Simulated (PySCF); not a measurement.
# One shape, several levels: AlSiH5 (AlH2(SiH3))

Aim: a comparison of 6 runs (MP2/STO-3G, CCSDT(Q)/STO-3G, CCSDT/STO-3G, QCISD(T)/STO-3G, CISD/STO-3G, FCI/STO-3G) of AlSiH5 (AlH2(SiH3)). The job is set up through a Python script.

The results are computed with PySCF 2.14.0.

4 further runs of the same task are left out: 1 that didn't finish, 3 set aside as unsound or not needed.

## 1. The structure to begin with

AlSiH5: 7 atoms, total charge 0, spin state singlet. SMILES: `[H][Al]([H])[SiH3]`. The Si4–H7 distance was set to 4.149 Å, away from the relaxed value. At this shape a bond of the SMILES string is far longer than usual.

Bond lengths: Al1–Si4 2.421 Å, Al1–H2 1.567 Å, Al1–H3 1.566 Å, Si4–H5 1.482 Å, Si4–H6 1.482 Å. Angles: Al1–Si4–H5 114.1°, Al1–Si4–H6 113.8°, H2–Al1–Si4 125.8°, H3–Al1–Si4 126.2°, H5–Si4–H6 104.0°, H2–Al1–H3 107.9°.

## 2. The energy at MP2/STO-3G (run 1)

calc.py

```python
from pyscf import gto, scf, mp

system = gto.M(
    atom=[
    ('Al', (1.188847, 2.237045, 2.410425)),
    ('H', (2.746217, 2.400345, 2.463035)),
    ('H', (0.554187, 3.668535, 2.389985)),
    ('Si', (-0.016583, 0.137555, 2.389815)),
    ('H', (-1.350623, 0.198935, 3.032185)),
    ('H', (0.678417, -0.957345, 3.107695)),
    ('H', (-0.795620, -1.472990, -1.353750)),
],
    verbose=3,
    charge=0,
    basis='sto-3g',
    max_memory=1860,
)

myscf = scf.RHF(system)
myscf.conv_tol = 1e-10
myscf.kernel()
if not myscf.converged:
    myscf = myscf.newton().run(myscf.mo_coeff, myscf.mo_occ)

pt = mp.MP2(myscf, frozen=10).run()
e_tot = pt.e_tot
print('E = %.10f Eh' % e_tot)
```

Run with:

```sh
OMP_NUM_THREADS=1 python calc.py
```

Log:

```text
converged SCF energy = -527.116218428152
E(RMP2) = -527.359197271551  E_corr = -0.242978843398639
E(SCS-RMP2) = -527.402335742013  E_corr = -0.286117313860897
E = -527.3591972716 Eh
```

It took 0.69 s on 1 thread of Intel Xeon Platinum 8375C at 2.90GHz (Ice Lake), shared host; peak memory 0.12 GiB.

## 3. The energy at CCSDT(Q)/STO-3G (run 2)

calc.py

```python
from pyscf import gto, cc

system = gto.M(
    atom=[
    ('Al', (1.188847, 2.237045, 2.410425)),
    ('H', (2.746217, 2.400345, 2.463035)),
    ('H', (0.554187, 3.668535, 2.389985)),
    ('Si', (-0.016583, 0.137555, 2.389815)),
    ('H', (-1.350623, 0.198935, 3.032185)),
    ('H', (0.678417, -0.957345, 3.107695)),
    ('H', (-0.795620, -1.472990, -1.353750)),
],
    basis='sto-3g',
    verbose=3,
    max_memory=1860,
)

mf = system.RHF()
mf.conv_tol = 1e-10
mf.kernel()
if not mf.converged:
    mf = mf.newton().run(mf.mo_coeff, mf.mo_occ)

mycc = cc.CCSDT(mf, frozen=10)
mycc.kernel()
e_bracket, e_q = mycc.ccsdt_q()
e_tot = mycc.e_tot + e_q
print('Final energy', e_tot)
```

Run with:

```sh
OMP_NUM_THREADS=1 python calc.py
```

Log:

```text
converged SCF energy = -527.116218428152
_make_eris_incore_RCCSDT

WARN: A large `blksize` is being used, which may cause large memory consumption
      for storing contraction intermediates. If memory is sufficient, consider using
      `pyscf.cc.rccsdt_highm.RCCSDT` instead.

WARN: A large `blksize_oovv` is being used, which may cause large memory consumption
      for storing contraction intermediates. If memory is sufficient, consider using
      `pyscf.cc.rccsdt_highm.RCCSDT` instead.

WARN: A large `blksize_oooo` is being used, which may cause large memory consumption
      for storing contraction intermediates. If memory is sufficient, consider using
      `pyscf.cc.rccsdt_highm.RCCSDT` instead.

RCCSDT converged
E(RCCSDT) = -527.4254989446351   E_corr = -0.3092805164827366
E_corr(same-spin) = -0.00197670882434533
E_corr(oppo-spin) = -0.307303807658391
_make_eris_incore_RCCSDT
Final energy -527.4251212374968
```

It took 1.7 s on 1 thread of Intel Xeon Platinum 8375C at 2.90GHz (Ice Lake), shared host; peak memory 0.12 GiB.

Run 3 isn't shown in full; the table further down has it.

## 4. A single-point energy at QCISD(T)/STO-3G (run 4)

run.py

```python
from pyscf import gto, cc

mol = gto.M(
    atom='''
Al     2.246595     4.227402     4.555043
H      5.189598     4.535995     4.654462
H      1.047262     6.932526     4.516417
Si    -0.031337     0.259941     4.516096
H     -2.552308     0.375933     5.729999
H      1.282022    -1.809120     5.872692
H     -1.503504    -2.783548    -2.558217
''',
    basis='sto-3g',
    verbose=3,
    max_memory=1860,
    spin=0,
    unit='bohr',
)

mf = mol.RHF()
mf.conv_tol = 1e-10
mf.kernel()
if not mf.converged:
    mf = mf.newton().run(mf.mo_coeff, mf.mo_occ)

mycc = cc.QCISD(mf, frozen=10)
mycc.kernel()
e_t = mycc.qcisd_t()
e_final = mycc.e_tot + e_t
print(f'total energy: {e_final:.8f} hartree')
```

Run with:

```sh
OMP_NUM_THREADS=1 python run.py
```

Log:

```text
converged SCF energy = -527.116218421376
E(QCISD) = -527.4189061778847  E_corr = -0.3026877565084223
QCISD(T) correction = -0.00926380973280851
total energy: -527.42816999 hartree
```

Run time: 0.81 s. Hardware: 1 thread of Intel Xeon Platinum 8375C at 2.90GHz (Ice Lake), shared host; peak memory 0.12 GiB.

Run 5 isn't shown in full; the table further down has it.

## 5. A single-point energy at FCI/STO-3G (run 6)

input.py

```python
from pyscf import gto, scf, mcscf
from pyscf import fci

mol = gto.M(
    atom='''
Al     2.246595     4.227402     4.555043
H      5.189598     4.535995     4.654462
H      1.047262     6.932526     4.516417
Si    -0.031337     0.259941     4.516096
H     -2.552308     0.375933     5.729999
H      1.282022    -1.809120     5.872692
H     -1.503504    -2.783548    -2.558217
''',
    basis='sto-3g',
    unit='bohr',
    max_memory=1860,
    verbose=3,
)

mf = scf.RHF(mol)
mf.conv_tol = 1e-10
mf.kernel()
if not mf.converged:
    mf = mf.newton().run(mf.mo_coeff, mf.mo_occ)

cas = mcscf.CASCI(mf, mf.mo_coeff.shape[-1] - 10, (mol.nelec[0] - 10, mol.nelec[1] - 10))  # full CI above the frozen core
cas.fcisolver = fci.direct_spin0.FCI(mol)  # even spin states alone
cas.kernel()
print('<S^2> = %.4f' % cas.fcisolver.spin_square(cas.ci, cas.ncas, cas.nelecas)[0])
energy = cas.e_tot
print('Final energy', energy)
```

Run with:

```sh
OMP_NUM_THREADS=1 python input.py
```

Log:

```text
converged SCF energy = -527.116218421376
CASCI E = -527.425533061603  E(CI) = -19.9284636543813  S^2 = 0.0000000
<S^2> = 0.0000
Final energy -527.4255330616029
```

Run time: 25 s. Hardware: 1 thread of Intel Xeon Platinum 8375C at 2.90GHz (Ice Lake), shared host; peak memory 0.76 GiB.

## 6. Overview of the runs

```tsv
run	level	energy (Eh)	dipole moment (D) of the reference	HOMO energy (eV)	LUMO energy (eV)	wall time
1	MP2/STO-3G	-527.359197	4.06	-2.22	1.70	0.69 s
2	CCSDT(Q)/STO-3G	-527.425121	4.06	-2.22	1.70	1.7 s
3	CCSDT/STO-3G	-527.425499	4.06	-2.22	1.70	1.2 s
4	QCISD(T)/STO-3G	-527.428170	4.06	-2.22	1.70	0.81 s
5	CISD/STO-3G	-527.375385	4.06	-2.22	1.70	0.63 s
6	FCI/STO-3G	-527.425533	4.06	-2.22	1.70	25 s
```

## 7. Results

| quantity | value |
| --- | --- |
| run 6: total energy | -527.42553 Eh |
| run 6: dipole moment (Hartree–Fock density) | 4.06 D |
| run 6: HOMO energy (Hartree–Fock orbitals) | -2.22 eV |
| run 6: LUMO energy (Hartree–Fock orbitals) | 1.70 eV |
| run 6: HOMO–LUMO gap (Hartree–Fock orbitals) | 3.92 eV |
| run 6: correlation energy (10 core orbitals frozen) | -309.3 mEh |

Against full CI in this basis: MP2 +66.3 mEh; CCSDT(Q) +0.4 mEh; CCSDT +0.0 mEh; QCISD(T) -2.6 mEh; CISD +50.1 mEh. In run 4 the T1 diagnostic is large, so a single reference may not serve. In runs 1, 2, 3, 4, 5, 6 the basis is minimal, so the values are rough. All runs together took 30 s, the longest 25 s.
